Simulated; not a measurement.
# Molecular dynamics of C₃H₉

Input file:

```yaml
crystal:
  periodic: [false, false, false]
  atoms:
    - { symbol: H, position_ang: [-0.8026, -0.9931, 0.801] }
    - { symbol: C, position_ang: [0.267, -0.3036, 0.2209] }
    - { symbol: C, position_ang: [0.0975, -0.4489, -1.2661] }
    - { symbol: C, position_ang: [0.1842, 1.1036, 0.7432] }
    - { symbol: H, position_ang: [-1.5509, -1.4656, 1.2217] }
    - { symbol: H, position_ang: [1.1231, -0.8521, 0.6082] }
    - { symbol: H, position_ang: [0.9184, 0.0434, -1.795] }
    - { symbol: H, position_ang: [0.0917, -1.4973, -1.5572] }
    - { symbol: H, position_ang: [-0.8331, 0.0101, -1.5968] }
    - { symbol: H, position_ang: [1.0245, 1.6992, 0.3754] }
    - { symbol: H, position_ang: [0.215, 1.1181, 1.8308] }
    - { symbol: H, position_ang: [-0.735, 1.5864, 0.4139] }
magnetization:
  spin_polarized: true
  initial_magnetization: 1
basis:
  gaussian: { orbitals: "6-31G*" }
hamiltonian:
  xc: { name: BHLYP }
md:
  timestep: 0.5
  n_steps: 150
  ensemble: nve
  temperature: 300.0
  initial_velocities: maxwell_boltzmann
  seed: 237106
```

Run as:

```bash
$ dft run input.yaml --threads 1 --pin off --max-ram 2048MiB --backend cpu --events-out ev --progress --plain --runs-dir out
```

It starts from a rough guess of a transition structure, not a stationary point.

Output, in part (one step line in 2, the closing report, with atoms numbered from 0):

```
md step     0: t =     0.00 fs  T =   300.0 K  F+E_penalty+E_count = -3252.79636730 eV  E_kin = 0.387780 eV  conserved = -3252.40858730 eV  (27 SCF iters)
md step     2: t =     1.00 fs  T =   255.4 K  F+E_penalty+E_count = -3252.73744092 eV  E_kin = 0.330165 eV  conserved = -3252.40727608 eV  (32 SCF iters)
md step     4: t =     2.00 fs  T =   181.5 K  F+E_penalty+E_count = -3252.64030906 eV  E_kin = 0.234625 eV  conserved = -3252.40568392 eV  (26 SCF iters)
md step     6: t =     3.00 fs  T =   149.5 K  F+E_penalty+E_count = -3252.59844157 eV  E_kin = 0.193193 eV  conserved = -3252.40524871 eV  (26 SCF iters)
md step     8: t =     4.00 fs  T =   179.7 K  F+E_penalty+E_count = -3252.63847218 eV  E_kin = 0.232253 eV  conserved = -3252.40621966 eV  (27 SCF iters)
md step    10: t =     5.00 fs  T =   228.0 K  F+E_penalty+E_count = -3252.70254217 eV  E_kin = 0.294743 eV  conserved = -3252.40779893 eV  (32 SCF iters)
md step    12: t =     6.00 fs  T =   226.9 K  F+E_penalty+E_count = -3252.70151018 eV  E_kin = 0.293272 eV  conserved = -3252.40823835 eV  (30 SCF iters)
md step    14: t =     7.00 fs  T =   165.8 K  F+E_penalty+E_count = -3252.62068429 eV  E_kin = 0.214283 eV  conserved = -3252.40640164 eV  (31 SCF iters)
md step    16: t =     8.00 fs  T =   127.0 K  F+E_penalty+E_count = -3252.56913981 eV  E_kin = 0.164130 eV  conserved = -3252.40500938 eV  (27 SCF iters)
md step    18: t =     9.00 fs  T =   168.8 K  F+E_penalty+E_count = -3252.62478340 eV  E_kin = 0.218134 eV  conserved = -3252.40664934 eV  (29 SCF iters)
md step    20: t =    10.00 fs  T =   230.7 K  F+E_penalty+E_count = -3252.70623840 eV  E_kin = 0.298236 eV  conserved = -3252.40800269 eV  (31 SCF iters)
md step    22: t =    11.00 fs  T =   250.2 K  F+E_penalty+E_count = -3252.73101397 eV  E_kin = 0.323380 eV  conserved = -3252.40763434 eV  (31 SCF iters)
md step    24: t =    12.00 fs  T =   234.4 K  F+E_penalty+E_count = -3252.70984510 eV  E_kin = 0.303048 eV  conserved = -3252.40679696 eV  (26 SCF iters)
md step    26: t =    13.00 fs  T =   222.1 K  F+E_penalty+E_count = -3252.69302139 eV  E_kin = 0.287109 eV  conserved = -3252.40591252 eV  (25 SCF iters)
md step    28: t =    14.00 fs  T =   251.7 K  F+E_penalty+E_count = -3252.73121603 eV  E_kin = 0.325352 eV  conserved = -3252.40586426 eV  (27 SCF iters)
md step    30: t =    15.00 fs  T =   324.1 K  F+E_penalty+E_count = -3252.82582707 eV  E_kin = 0.418932 eV  conserved = -3252.40689546 eV  (27 SCF iters)
md step    32: t =    16.00 fs  T =   394.4 K  F+E_penalty+E_count = -3252.91784838 eV  E_kin = 0.509828 eV  conserved = -3252.40801999 eV  (31 SCF iters)
md step    34: t =    17.00 fs  T =   418.3 K  F+E_penalty+E_count = -3252.94868686 eV  E_kin = 0.540684 eV  conserved = -3252.40800272 eV  (30 SCF iters)
md step    36: t =    18.00 fs  T =   404.4 K  F+E_penalty+E_count = -3252.92973247 eV  E_kin = 0.522679 eV  conserved = -3252.40705377 eV  (31 SCF iters)
md step    38: t =    19.00 fs  T =   413.2 K  F+E_penalty+E_count = -3252.93934330 eV  E_kin = 0.534123 eV  conserved = -3252.40522036 eV  (31 SCF iters)
md step    40: t =    20.00 fs  T =   516.4 K  F+E_penalty+E_count = -3253.07501436 eV  E_kin = 0.667551 eV  conserved = -3252.40746321 eV  (26 SCF iters)
md step    42: t =    21.00 fs  T =   613.8 K  F+E_penalty+E_count = -3253.20430485 eV  E_kin = 0.793403 eV  conserved = -3252.41090229 eV  (30 SCF iters)
md step    44: t =    22.00 fs  T =   568.8 K  F+E_penalty+E_count = -3253.14306878 eV  E_kin = 0.735191 eV  conserved = -3252.40787759 eV  (31 SCF iters)
md step    46: t =    23.00 fs  T =   486.8 K  F+E_penalty+E_count = -3253.03390215 eV  E_kin = 0.629209 eV  conserved = -3252.40469339 eV  (27 SCF iters)
md step    48: t =    24.00 fs  T =   507.2 K  F+E_penalty+E_count = -3253.06062462 eV  E_kin = 0.655640 eV  conserved = -3252.40498453 eV  (26 SCF iters)
md step    50: t =    25.00 fs  T =   616.0 K  F+E_penalty+E_count = -3253.20479580 eV  E_kin = 0.796188 eV  conserved = -3252.40860814 eV  (32 SCF iters)
md step    52: t =    26.00 fs  T =   663.4 K  F+E_penalty+E_count = -3253.26770002 eV  E_kin = 0.857519 eV  conserved = -3252.41018054 eV  (32 SCF iters)
md step    54: t =    27.00 fs  T =   608.0 K  F+E_penalty+E_count = -3253.19209445 eV  E_kin = 0.785876 eV  conserved = -3252.40621852 eV  (31 SCF iters)
md step    56: t =    28.00 fs  T =   587.9 K  F+E_penalty+E_count = -3253.16706024 eV  E_kin = 0.759903 eV  conserved = -3252.40715701 eV  (26 SCF iters)
md step    58: t =    29.00 fs  T =   599.2 K  F+E_penalty+E_count = -3253.18161462 eV  E_kin = 0.774557 eV  conserved = -3252.40705798 eV  (28 SCF iters)
md step    60: t =    30.00 fs  T =   626.1 K  F+E_penalty+E_count = -3253.21622599 eV  E_kin = 0.809244 eV  conserved = -3252.40698153 eV  (31 SCF iters)
md step    62: t =    31.00 fs  T =   665.3 K  F+E_penalty+E_count = -3253.26754179 eV  E_kin = 0.859919 eV  conserved = -3252.40762247 eV  (32 SCF iters)
md step    64: t =    32.00 fs  T =   683.4 K  F+E_penalty+E_count = -3253.29179191 eV  E_kin = 0.883350 eV  conserved = -3252.40844232 eV  (31 SCF iters)
md step    66: t =    33.00 fs  T =   640.1 K  F+E_penalty+E_count = -3253.23590145 eV  E_kin = 0.827343 eV  conserved = -3252.40855865 eV  (31 SCF iters)
md step    68: t =    34.00 fs  T =   560.5 K  F+E_penalty+E_count = -3253.12886211 eV  E_kin = 0.724551 eV  conserved = -3252.40431155 eV  (25 SCF iters)
md step    70: t =    35.00 fs  T =   601.4 K  F+E_penalty+E_count = -3253.18359439 eV  E_kin = 0.777407 eV  conserved = -3252.40618691 eV  (24 SCF iters)
md step    72: t =    36.00 fs  T =   693.1 K  F+E_penalty+E_count = -3253.30628704 eV  E_kin = 0.895858 eV  conserved = -3252.41042875 eV  (31 SCF iters)
md step    74: t =    37.00 fs  T =   661.1 K  F+E_penalty+E_count = -3253.26323824 eV  E_kin = 0.854538 eV  conserved = -3252.40869994 eV  (31 SCF iters)
md step    76: t =    38.00 fs  T =   564.3 K  F+E_penalty+E_count = -3253.13488714 eV  E_kin = 0.729413 eV  conserved = -3252.40547379 eV  (26 SCF iters)
md step    78: t =    39.00 fs  T =   544.7 K  F+E_penalty+E_count = -3253.10912043 eV  E_kin = 0.704045 eV  conserved = -3252.40507539 eV  (26 SCF iters)
md step    80: t =    40.00 fs  T =   613.9 K  F+E_penalty+E_count = -3253.20245492 eV  E_kin = 0.793567 eV  conserved = -3252.40888788 eV  (32 SCF iters)
md step    82: t =    41.00 fs  T =   633.0 K  F+E_penalty+E_count = -3253.22673823 eV  E_kin = 0.818185 eV  conserved = -3252.40855291 eV  (31 SCF iters)
md step    84: t =    42.00 fs  T =   614.7 K  F+E_penalty+E_count = -3253.20088415 eV  E_kin = 0.794524 eV  conserved = -3252.40636026 eV  (31 SCF iters)
md step    86: t =    43.00 fs  T =   622.0 K  F+E_penalty+E_count = -3253.21286220 eV  E_kin = 0.803944 eV  conserved = -3252.40891841 eV  (32 SCF iters)
md step    88: t =    44.00 fs  T =   578.6 K  F+E_penalty+E_count = -3253.15458679 eV  E_kin = 0.747851 eV  conserved = -3252.40673533 eV  (32 SCF iters)
md step    90: t =    45.00 fs  T =   551.1 K  F+E_penalty+E_count = -3253.11742532 eV  E_kin = 0.712411 eV  conserved = -3252.40501399 eV  (25 SCF iters)
md step    92: t =    46.00 fs  T =   609.8 K  F+E_penalty+E_count = -3253.19498671 eV  E_kin = 0.788265 eV  conserved = -3252.40672138 eV  (26 SCF iters)
md step    94: t =    47.00 fs  T =   679.7 K  F+E_penalty+E_count = -3253.28870477 eV  E_kin = 0.878596 eV  conserved = -3252.41010852 eV  (32 SCF iters)
md step    96: t =    48.00 fs  T =   630.6 K  F+E_penalty+E_count = -3253.22409897 eV  E_kin = 0.815064 eV  conserved = -3252.40903465 eV  (32 SCF iters)
md step    98: t =    49.00 fs  T =   535.8 K  F+E_penalty+E_count = -3253.09619455 eV  E_kin = 0.692607 eV  conserved = -3252.40358775 eV  (26 SCF iters)
md step   100: t =    50.00 fs  T =   585.1 K  F+E_penalty+E_count = -3253.16392690 eV  E_kin = 0.756304 eV  conserved = -3252.40762274 eV  (25 SCF iters)
md step   102: t =    51.00 fs  T =   648.0 K  F+E_penalty+E_count = -3253.24724244 eV  E_kin = 0.837633 eV  conserved = -3252.40960925 eV  (31 SCF iters)
md step   104: t =    52.00 fs  T =   618.3 K  F+E_penalty+E_count = -3253.20654917 eV  E_kin = 0.799163 eV  conserved = -3252.40738573 eV  (32 SCF iters)
md step   106: t =    53.00 fs  T =   573.7 K  F+E_penalty+E_count = -3253.14739555 eV  E_kin = 0.741532 eV  conserved = -3252.40586363 eV  (27 SCF iters)
md step   108: t =    54.00 fs  T =   578.4 K  F+E_penalty+E_count = -3253.15450663 eV  E_kin = 0.747626 eV  conserved = -3252.40688105 eV  (27 SCF iters)
md step   110: t =    55.00 fs  T =   591.8 K  F+E_penalty+E_count = -3253.17331499 eV  E_kin = 0.764933 eV  conserved = -3252.40838240 eV  (32 SCF iters)
md step   112: t =    56.00 fs  T =   578.0 K  F+E_penalty+E_count = -3253.15270164 eV  E_kin = 0.747148 eV  conserved = -3252.40555350 eV  (26 SCF iters)
md step   114: t =    57.00 fs  T =   626.8 K  F+E_penalty+E_count = -3253.21819902 eV  E_kin = 0.810147 eV  conserved = -3252.40805172 eV  (32 SCF iters)
md step   116: t =    58.00 fs  T =   652.4 K  F+E_penalty+E_count = -3253.25335099 eV  E_kin = 0.843302 eV  conserved = -3252.41004910 eV  (28 SCF iters)
md step   118: t =    59.00 fs  T =   576.5 K  F+E_penalty+E_count = -3253.15146555 eV  E_kin = 0.745217 eV  conserved = -3252.40624817 eV  (32 SCF iters)
md step   120: t =    60.00 fs  T =   539.1 K  F+E_penalty+E_count = -3253.10166810 eV  E_kin = 0.696855 eV  conserved = -3252.40481319 eV  (26 SCF iters)
md step   122: t =    61.00 fs  T =   604.4 K  F+E_penalty+E_count = -3253.18862728 eV  E_kin = 0.781279 eV  conserved = -3252.40734823 eV  (33 SCF iters)
md step   124: t =    62.00 fs  T =   662.7 K  F+E_penalty+E_count = -3253.26692816 eV  E_kin = 0.856635 eV  conserved = -3252.41029314 eV  (32 SCF iters)
md step   126: t =    63.00 fs  T =   605.6 K  F+E_penalty+E_count = -3253.19003308 eV  E_kin = 0.782805 eV  conserved = -3252.40722777 eV  (32 SCF iters)
md step   128: t =    64.00 fs  T =   558.1 K  F+E_penalty+E_count = -3253.12627417 eV  E_kin = 0.721413 eV  conserved = -3252.40486083 eV  (26 SCF iters)
md step   130: t =    65.00 fs  T =   604.0 K  F+E_penalty+E_count = -3253.18917937 eV  E_kin = 0.780719 eV  conserved = -3252.40846006 eV  (32 SCF iters)
md step   132: t =    66.00 fs  T =   619.6 K  F+E_penalty+E_count = -3253.20854379 eV  E_kin = 0.800922 eV  conserved = -3252.40762146 eV  (32 SCF iters)
md step   134: t =    67.00 fs  T =   611.0 K  F+E_penalty+E_count = -3253.19632302 eV  E_kin = 0.789721 eV  conserved = -3252.40660214 eV  (26 SCF iters)
md step   136: t =    68.00 fs  T =   622.2 K  F+E_penalty+E_count = -3253.21131047 eV  E_kin = 0.804252 eV  conserved = -3252.40705884 eV  (33 SCF iters)
md step   138: t =    69.00 fs  T =   636.1 K  F+E_penalty+E_count = -3253.23070340 eV  E_kin = 0.822253 eV  conserved = -3252.40845079 eV  (32 SCF iters)
md step   140: t =    70.00 fs  T =   603.8 K  F+E_penalty+E_count = -3253.18822008 eV  E_kin = 0.780461 eV  conserved = -3252.40775943 eV  (31 SCF iters)
md step   142: t =    71.00 fs  T =   577.5 K  F+E_penalty+E_count = -3253.15142896 eV  E_kin = 0.746482 eV  conserved = -3252.40494696 eV  (25 SCF iters)
md step   144: t =    72.00 fs  T =   637.8 K  F+E_penalty+E_count = -3253.23371389 eV  E_kin = 0.824429 eV  conserved = -3252.40928472 eV  (32 SCF iters)
md step   146: t =    73.00 fs  T =   637.7 K  F+E_penalty+E_count = -3253.23330565 eV  E_kin = 0.824310 eV  conserved = -3252.40899594 eV  (32 SCF iters)
md step   148: t =    74.00 fs  T =   563.3 K  F+E_penalty+E_count = -3253.13392497 eV  E_kin = 0.728121 eV  conserved = -3252.40580350 eV  (25 SCF iters)
md step   150: t =    75.00 fs  T =   541.2 K  F+E_penalty+E_count = -3253.10474126 eV  E_kin = 0.699611 eV  conserved = -3252.40513014 eV  (29 SCF iters)
Total energy: -3253.10491410 eV, -119.5494005595 hartree
Atom 0 at    -4.021919    -2.681867     3.743844 Å, force    -0.376364     2.027421     0.667818 eV/Å
Atom 1 at     0.712621    -0.084672    -0.083629 Å, force     1.628503     0.169163     1.806846 eV/Å
Atom 2 at     0.196541    -0.403199    -1.409037 Å, force    -0.439600    -0.462423    -0.913053 eV/Å
Atom 3 at     0.137518     1.032360     0.735209 Å, force     0.407041    -0.979942     2.034340 eV/Å
Atom 4 at    -4.161763    -1.928689     3.991956 Å, force     0.376281    -2.027435    -0.667759 eV/Å
Atom 5 at     1.658299    -0.562724     0.332443 Å, force    -1.546956     0.603342    -0.889489 eV/Å
Atom 6 at     0.981886    -0.525643    -2.146994 Å, force     0.212303    -0.066305    -0.117337 eV/Å
Atom 7 at    -0.404867    -1.329502    -1.463356 Å, force     0.198084     0.261628     0.183001 eV/Å
Atom 8 at    -0.441708     0.399550    -1.765059 Å, force    -0.128192     0.035505    -0.064592 eV/Å
Atom 9 at     0.635667     1.997486     0.679455 Å, force     0.399552     0.019634    -0.244414 eV/Å
Atom 10 at     0.160389     0.749327     1.842279 Å, force     0.030800     0.421813    -1.436577 eV/Å
Atom 11 at    -0.888657     1.226802     0.514506 Å, force    -0.761452    -0.002400    -0.358784 eV/Å
Dipole moment:    -0.010656     0.025605    -0.031469 e Å
```

All steps were run. The conserved energy stayed within 0.42 meV per atom of its start (net change 0.29 meV per atom), so the integration is sound. The system heated up, since it started high on the potential surface and ran downhill. A run of 0.075 ps of so small a system gives no equilibrium averages.

The step under study would form H1–H5 and break H1–C2. These pairs go: H1–H5 0.98 → 0.81 Å, H1–C2 1.40 → 6.62 Å. In the last frame they stand as after the step (other bonds may differ from the relaxed reactants and products). It ends as C3H7 + H2. Pairs count as bonded within 1.25 times the sum of covalent radii (0.12 Å more for H–H).

Last frame:

```xyz
12
Properties=species:S:1:pos:R:3
H -4.022 -2.682 3.744
C 0.713 -0.085 -0.084
C 0.197 -0.403 -1.409
C 0.138 1.032 0.735
H -4.162 -1.929 3.992
H 1.658 -0.563 0.332
H 0.982 -0.526 -2.147
H -0.405 -1.329 -1.463
H -0.442 0.400 -1.765
H 0.636 1.998 0.679
H 0.160 0.749 1.842
H -0.889 1.227 0.514
```

Run time: 9 min on 1 thread of Arm Neoverse V1 (shared host), peak memory 0.15 GiB.
